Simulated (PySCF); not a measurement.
# C4H9Cl (1-chlorobutane): levels of theory compared

We compute a comparison of 6 runs (B3LYP/6-31G*, M06-2X/6-31G*, M06-L/6-31G*, SVWN5/6-31G*, revPBE/6-31G*, wB97X/6-31G*) of C4H9Cl (1-chlorobutane). 

The results are computed with PySCF 2.14.0.

1 further run of the same task is left out (set aside as unsound or not needed).

### Step 1. Starting point

C4H9Cl has 14 atoms, charge 0, and is taken as a singlet. SMILES: `CCCCCl`. The coordinates come from a PBE0-D4/def2-TZVP relaxation. This is one conformer, not always the lowest.

Bond lengths: C1–C2 1.518 Å, C2–C3 1.519 Å, C3–C4 1.510 Å, C4–Cl5 1.790 Å, C1–H6 1.094 Å, C1–H7 1.093 Å, C1–H8 1.092 Å, C2–H9 1.094 Å, C2–H10 1.096 Å, C3–H11 1.095 Å, C3–H12 1.098 Å, C4–H13 1.091 Å, C4–H14 1.089 Å. Some angles: C1–C2–C3 112.5°, C2–C3–C4 114.4°, C3–C4–Cl5 112.2°, C1–C2–H9 109.9°, C1–C2–H10 109.8°, C3–C2–H9 109.1°, C3–C2–H10 109.1°, C2–C1–H6 111.4°, C2–C1–H7 111.1°, C2–C1–H8 111.4°.

### Step 2. A single-point energy at B3LYP/6-31G(d) (spherical functions) (run 1)

Contents of input.xyz:

```xyz
14

C     -1.524400     0.759500     0.972100
C     -0.619100     0.408500    -0.195200
C      0.553200    -0.463500     0.220100
C      1.473800    -0.851500    -0.912800
Cl     2.323200     0.561500    -1.610000
H     -1.939800    -0.138700     1.438100
H     -0.976300     1.307300     1.743600
H     -2.360800     1.385100     0.653500
H     -0.238300     1.323100    -0.658700
H     -1.195700    -0.111200    -0.969500
H      1.135500     0.036600     1.001100
H      0.177600    -1.396000     0.661200
H      0.925600    -1.313600    -1.734800
H      2.252500    -1.536300    -0.579900
```

Contents of job.py:

```python
from pyscf import gto, dft

mol = gto.Mole()
mol.atom = 'input.xyz'
mol.basis = '6-31g*'
mol.verbose = 3
mol.spin = 0
mol.charge = 0
mol.max_memory = 1860
mol.build()

myscf = dft.RKS(mol)
myscf.xc = 'b3lyp'
myscf.grids.level = 5
myscf.conv_tol = 1e-10
myscf.kernel()
if not myscf.converged:
    myscf = myscf.newton().run(myscf.mo_coeff, myscf.mo_occ)

etot = myscf.e_tot
print('Final energy', etot)
```

Launch:

```sh
$ OMP_NUM_THREADS=1 python job.py
```

Log:

```text
converged SCF energy = -618.046571826908
Final energy -618.0465718269081
```

It took 34 s on 1 thread of Intel Xeon at 2.70GHz, shared host; peak memory 0.48 GiB.

### Step 3. The energy at M06-2X/6-31G(d) (spherical functions) (run 2)

Contents of mol.xyz:

```xyz
14
C4H9Cl
C     -1.524400     0.759500     0.972100
C     -0.619100     0.408500    -0.195200
C      0.553200    -0.463500     0.220100
C      1.473800    -0.851500    -0.912800
Cl     2.323200     0.561500    -1.610000
H     -1.939800    -0.138700     1.438100
H     -0.976300     1.307300     1.743600
H     -2.360800     1.385100     0.653500
H     -0.238300     1.323100    -0.658700
H     -1.195700    -0.111200    -0.969500
H      1.135500     0.036600     1.001100
H      0.177600    -1.396000     0.661200
H      0.925600    -1.313600    -1.734800
H      2.252500    -1.536300    -0.579900
```

Contents of calc.py:

```python
from pyscf import gto, dft

mol = gto.M(
    atom='mol.xyz',
    max_memory=1860,
    verbose=3,
    basis='6-31g*',
    charge=0,
)

myscf = dft.RKS(mol)
myscf.xc = 'm06-2x'
myscf.conv_tol = 1e-10
myscf.grids.level = 5
myscf.kernel()
if not myscf.converged:
    myscf = myscf.newton().run(myscf.mo_coeff, myscf.mo_occ)

e_final = myscf.e_tot
print('Final energy', e_final)
```

Launch:

```sh
$ OMP_NUM_THREADS=1 python calc.py
```

Log:

```text
converged SCF energy = -617.922689559265
Final energy -617.922689559265
```

Run time: 53 s. Hardware: 1 thread of Intel Xeon at 2.70GHz, shared host; peak memory 0.53 GiB.

### Step 4. The energy at M06-L/6-31G(d) (spherical functions) (run 3)

Contents of input.py:

```python
from pyscf import gto, dft

mol = gto.M(
    atom='''
C     -1.524400     0.759500     0.972100
C     -0.619100     0.408500    -0.195200
C      0.553200    -0.463500     0.220100
C      1.473800    -0.851500    -0.912800
Cl     2.323200     0.561500    -1.610000
H     -1.939800    -0.138700     1.438100
H     -0.976300     1.307300     1.743600
H     -2.360800     1.385100     0.653500
H     -0.238300     1.323100    -0.658700
H     -1.195700    -0.111200    -0.969500
H      1.135500     0.036600     1.001100
H      0.177600    -1.396000     0.661200
H      0.925600    -1.313600    -1.734800
H      2.252500    -1.536300    -0.579900
''',
    max_memory=1860,
    basis='6-31g*',
    spin=0,
    verbose=3,
)

myscf = dft.RKS(mol, xc='m06-l')
myscf.conv_tol = 1e-10
myscf.grids.level = 5
myscf.kernel()
if not myscf.converged:
    myscf = myscf.newton().run(myscf.mo_coeff, myscf.mo_occ)

e_final = myscf.e_tot
print('E = %.10f Eh' % e_final)
```

Launch:

```sh
$ OMP_NUM_THREADS=1 python input.py
```

Log:

```text
converged SCF energy = -617.995142155287
E = -617.9951421553 Eh
```

It took 52 s on 1 thread of Intel Xeon at 2.70GHz, shared host; peak memory 0.53 GiB.

Runs 4 to 5 aren't shown in full; the table further down has their settings and results.

### Step 5. A single-point energy at wB97X/6-31G(d) (spherical functions) (run 6)

input.xyz is that of step 2.

Contents of calc.py:

```python
# CCCCCl
from pyscf import gto, dft

mol = gto.M(
    atom='input.xyz',
    verbose=3,
    spin=0,
    charge=0,
    basis='6-31g*',
    max_memory=1860,
)

calc0 = dft.RKS(mol)
calc0.xc = 'wb97x'
calc0.grids.level = 5
calc0.conv_tol = 1e-10
calc0.kernel()
if not calc0.converged:
    calc0 = calc0.newton().run(calc0.mo_coeff, calc0.mo_occ)

e_final = calc0.e_tot
print('Final energy', e_final)
```

Launch:

```sh
$ OMP_NUM_THREADS=1 python calc.py
```

Log:

```text
converged SCF energy = -617.988642231019
Final energy -617.9886422310186
```

It took 62 s on 1 thread of Intel Xeon at 2.70GHz, shared host; peak memory 0.48 GiB.

### Step 6. The series

```
run                                level  energy (Eh)  dipole moment (D)  HOMO energy (eV)  LUMO energy (eV)  wall time
  1   B3LYP/6-31G* (spherical functions)  -618.046572               2.10             -7.84              1.10       34 s
  2  M06-2X/6-31G* (spherical functions)  -617.922690               2.14             -9.50              2.36       53 s
  3   M06-L/6-31G* (spherical functions)  -617.995142               2.16             -7.07              0.41       52 s
  4   SVWN5/6-31G* (spherical functions)  -615.024302               2.10             -6.75              0.02       18 s
  5  revPBE/6-31G* (spherical functions)  -617.888725               2.07             -6.65              0.28       39 s
  6   wB97X/6-31G* (spherical functions)  -617.988642               2.17            -10.62              3.66       62 s
```

### Step 7. Summary of results

| quantity | value |
| --- | --- |
| run 6: total energy | -617.98864 Eh |
| run 6: dipole moment | 2.17 D |
| run 6: HOMO energy | -10.62 eV |
| run 6: LUMO energy | 3.66 eV |
| run 6: HOMO–LUMO gap | 14.28 eV |

What this shows: The dipole moment (its size) runs from 2.07 D (revPBE/6-31G*) to 2.17 D (wB97X/6-31G*). The HOMO–LUMO gap runs from 6.77 eV (SVWN5/6-31G*) to 14.28 eV (wB97X/6-31G*). Totals of different functionals can't be ranked against each other. All runs together took 4.3 min, the longest 62 s.
